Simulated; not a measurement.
Input file:

```yaml
crystal:
  periodic: [false, false, false]
  atoms:
    - {symbol: B, position_ang: [0.000012, -0.289616, 0.856663]}
    - {symbol: O, position_ang: [-0.000018, -0.171632, -0.439229]}
    - {symbol: Si, position_ang: [0.000003, -0.114843, -2.099559]}
    - {symbol: H, position_ang: [0.000004, 0.576091, 1.682126]}
basis:
  gaussian: {orbitals: 6-31G}
hamiltonian: {xc: pbe0}
correlation: {method: fic_mrcisd_q, electrons: outside_noble_gas, active_space: {window: {electrons: 2, orbitals: 2}}}
```

```sh
$ dft run in.yaml --threads 1 --pin off --events-out ev --progress --plain --max-ram 2393MiB
```

Question: How does this run end?

Answer: Refused. The input was made wrong on purpose (active space on a functional), so the run isn't a sound calculation of what was asked.
```
Error: invalid value for `correlation.active_space`: it starts from restricted Hartree–Fock orbitals; set hamiltonian.xc: hf without magnetization.spin_polarized
```

Time and hardware: the run behind this (4 atoms in its input) lasted 0.03 s of wall time on one thread of Arm Neoverse N1. The host was shared with other jobs. The program was a development build.
